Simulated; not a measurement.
We consider antifluorite Mg2Ge, described by r²SCAN (plane waves, PAW).

Settings: plane-wave cutoff 600 eV, 10×10×10 k mesh, finite displacements, scalar-relativistic PAW data made under PBE.

The cell has the measured lattice: a = b = c = 6.3849 Å, α = β = γ = 90.00°.

Task: What does this level give for the electronic dielectric constant ε∞ and dielectric constant ε0 (ions relaxed)?

Result: 
- electronic dielectric constant ε∞: 13.1
- dielectric constant ε0 (ions relaxed): 19.9

Note: the cell isn't this level's own, so it is under some stress, which shifts stiffness and frequencies.

Computing time: roughly 16 core-minutes.

The program is a first-principles code.
